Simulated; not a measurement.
Born–Oppenheimer molecular dynamics of FH₅SSi (8 atoms, charge 0, multiplicity 1). It starts at the highest image of a converged band. Of that band: Neighbouring images differ by up to 1.5 eV, so the band resolves the path poorly. A vibrational analysis at the climbing image gives one clearly imaginary mode, 986i cm⁻¹: a first-order saddle point.

Theory: RKS B3LYP/def2-SVP.

```
ensemble                      : NVE (velocity Verlet)
time step                     : 0.5 fs
steps asked                   : 200
starting velocities drawn for : 100 K
seed                          : 5641
```

First frame:

```xyz
8
Properties=species:S:1:pos:R:3
Si -0.246 0.043 -0.128
H -0.066 -0.106 1.591
F 1.389 -0.151 -0.040
H -0.373 1.461 -0.513
H -0.590 -1.142 -0.940
S -2.590 0.180 0.690
H -2.788 -1.157 0.775
H -0.988 -0.001 1.514
```

(1) What does the run give?

(2) What happens to the structure?

(3) How do temperature and energy run in time?

## Answers

(1) All steps were run.

| Property | Result |
| --- | --- |
| steps done | 200 |
| time covered | 100 fs |
| mean temperature over the second half | 2042 K |
| spread of the potential energy over the second half | 65.1 meV per atom |
| mean potential energy of the second half above the start | -188.3 meV per atom |

The conserved energy stayed within 0.036 meV per atom of its start (net change 0.02 meV per atom), so the integration is sound. The kinetic energy rose, since the run started high on the potential surface and went downhill. It ends in pieces (FH3SSi + H2), so much of that is their flight and rotation, not heat. A run of 0.1 ps of so small a system gives no equilibrium averages. The orbitals stay closed-shell, which can raise the energy where a bond breaks towards radicals; this wasn't checked here.

(2) Between its relaxed ends the band would form Si1–S6, H2–H8 and break Si1–H2, S6–H8. These pairs go: Si1–S6 2.49 → 2.21 Å, H2–H8 0.93 → 0.76 Å, Si1–H2 1.74 → 8.47 Å, S6–H8 1.81 → 8.11 Å. In the last frame they stand as after the step (other bonds may differ from the relaxed reactants and products). It ends as FH3SSi + H2. Pairs count as bonded within 1.25 times the sum of covalent radii (0.12 Å more for H–H). This is one draw of velocities; another would differ in detail.

(3) 
```tsv
time (fs)	T (K)	potential energy less start (eV)	conserved less start (meV/atom)
0	100	0.000	0.00
5	44	0.044	0.03
10	58	0.033	0.02
15	157	-0.044	0.02
20	359	-0.200	0.03
25	702	-0.467	0.02
30	1096	-0.772	0.01
35	1459	-1.054	0.01
40	1797	-1.316	0.02
45	2136	-1.579	0.01
50	2443	-1.817	0.01
55	2665	-1.989	0.01
60	2799	-2.093	0.01
65	2813	-2.104	0.00
70	2625	-1.959	0.00
75	2241	-1.661	0.00
80	1771	-1.296	0.01
85	1355	-0.973	0.02
90	1098	-0.774	0.02
95	1113	-0.786	0.03
100	1498	-1.084	0.02
```

Run time: 12 min on 1 thread of Arm Neoverse N1 (shared host), peak memory 0.13 GiB.
